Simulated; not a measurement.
FeS2 in space group Pa-3 (No. 205; Fe on 4a, S on 8c), DFT-PBEsol with PAW potentials, all energies at zero smearing, with the estimated change up to a 700 eV cutoff added, with one set of potentials and settings (totals compare only within such a set). Cell of 12 atoms (4 Fe, 8 S): -24883.179 eV.

```csv
element,reference phase,E (eV/atom)
Fe,"Im-3m, 1 atoms in the cell, spin-polarised",-4448.8520
S,"Fddd, 32 atoms in the cell",-884.8920
```

Formation energy per atom, worked out: (-24883.179 − 4×(-4448.8520) − 8×(-884.8920))/12 = -0.720 eV/atom (-69 kJ per mol of atoms), at 0 K, without zero-point energy or fitted corrections.

Measured, for comparison: ΔH_f (eV/atom) -0.59 [room temperature; 298 K; as given in McBride, Gordon, Reno, NASA TM-4513 (1993)] against -0.72. The calculation is for a static lattice.

The cell was relaxed with PBEsol under the symmetry of its start; of distortions, only those at the zone centre were tested. The workflow began spin-polarised and lost its moments. The references are the lowest solids computed at this level, not always the standard phases.

Potentials: the later of the program's two PAW sets.
